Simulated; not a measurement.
Cost and result for the atomization energy of C$_{5}$H$_{8}$O (`C=CC1(C)CO1`) (14 atoms, 14 bonds).

```xyz
14

C    -0.9258    0.6753   -1.7473
C    -0.1827   -0.2506   -1.1614
C     0.1095   -0.3105    0.2939
C     1.5531   -0.1273    0.6683
C    -0.9467   -0.0372    1.2644
O    -0.5525   -1.3723    0.9868
H    -1.3939    1.4716   -1.1778
H    -1.0913    0.6738   -2.8184
H     0.2865   -1.0302   -1.7588
H     1.6854   -0.2521    1.7440
H     1.9034    0.8656    0.3775
H     2.1743   -0.8676    0.1571
H    -0.6782    0.3291    2.2529
H    -1.9411    0.2323    0.9188
```

The species carries charge 0 and has multiplicity 1. The structure was optimised at the PBE0-D4/def2-TZVP level. It is one conformer, not always the lowest. Program: an electronic-structure code. All runs use 4 threads of an Intel Xeon Platinum 8375C on a shared host. Times are those of one run each, without the atoms' runs, and a repeat can differ threefold. Electronic energies, without spin–orbit coupling; frozen cores. CCSD(T)/CBS adds CCSD(T) − MP2 in def2-TZVPP to the MP2 limit, and its time is that of the two runs behind it. T1 = 0.011. B3LYP takes the VWN-RPA correlation (the form of Gaussian; ORCA's B3LYP/G).

CCSD(T)/CBS is a level of theory with its own doubt, some kJ/mol a heavy atom from the limit and from the frozen cores, so smaller differences don't rank the functionals.

| level | functions | wall time | atomization (kJ/mol) | difference from CCSD(T)/CBS | per bond |
| --- | --- | --- | --- | --- | --- |
| PBE-D4/def2-TZVPP (with forces) | 298 | 2.6 s | 6009.1 | 180.1 | 12.9 |
| PBE0-D4/def2-TZVPP | 298 | 3 s | 5893.3 | 64.3 | 4.6 |
| r2SCAN-D4/def2-TZVPP (with forces) | 298 | 4.1 s | 5860.0 | 31.0 | 2.2 |
| B3LYP-D4/def2-TZVPP (with forces) | 298 | 4.7 s | 5834.7 | 5.7 | 0.4 |
| B2PLYP/def2-TZVPP | 298 | 6 s | 5781.0 | -48.0 | -3.4 |
| ωB97X-V/def2-TZVPP | 298 | 7 s | 5843.8 | 14.8 | 1.1 |
| ωB97M-V/def2-TZVPP (with forces) | 298 | 9.5 s | 5852.9 | 23.9 | 1.7 |
| MP2/def2-QZVPP | 582 | 26 s | 5884.9 | 55.9 | 4.0 |
| CCSD(T)/def2-TZVPP | 298 | 7.9 min | 5693.3 | -135.7 | -9.7 |
| CCSD(T)/CBS(def2) | – | 8.3 min | 5829.0 | 0.0 | 0.0 |

The D4 term adds +43.4 kJ/mol with B3LYP and +23.0 kJ/mol with PBE0; it sums over pairs of atoms, weighted by their polarisabilities, and B3LYP, whose exchange is more repulsive, gets the larger term. From PBE to PBE0 (25 % exact exchange), in def2-TZVPP and without D4, the atomization energy moves by −111.5 kJ/mol: exact exchange takes away binding that semilocal exchange gives to molecules. In def2-TZVPP, CCSD(T) changes the Hartree–Fock value by +1439.4 kJ/mol (the triples alone add +93.4 kJ/mol) and MP2 changes it by +1551.2 kJ/mol; breaking electron pairs costs correlation energy, which Hartree–Fock lacks.
